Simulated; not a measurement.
The Cl1–Cl2 bond of Cl2 is stretched (multiplicity 1).


Correlated levels freeze the cores.

Programs: an electronic-structure code (Gaussian orbitals). Each number belongs to the level named beside it.

Energies above the point at 2.013 Å (the B3LYP-D3(BJ) bond length), FIC-MRCISD+Q on CASSCF(14,8)/cc-pV(D+d)Z (kcal/mol): 14.73 at 1.812 Å; 4.21 at 2.215 Å; 42.78 at 8.054 Å.

Problem. Take the last value as the depth D of a Morse curve D(1 − e^(−a(R − R₀)))², fit a and R₀ to the two near points, and test it at 2.718 and 3.524 Å.

Solution. 
With D = 42.8, both near points (counted from the curve's value at 2.013 Å) are met by a = 2.09 Å⁻¹ and R₀ = 2.033 Å, so k = 2Da² = 375 kcal/(mol Å²). The curve then gives 24.8 and 39.0 kcal/mol; the level itself gives 27.7 and 41.6, so Morse is off by -2.9 and -2.5.

The program is a quantum-chemistry and plane-wave code.
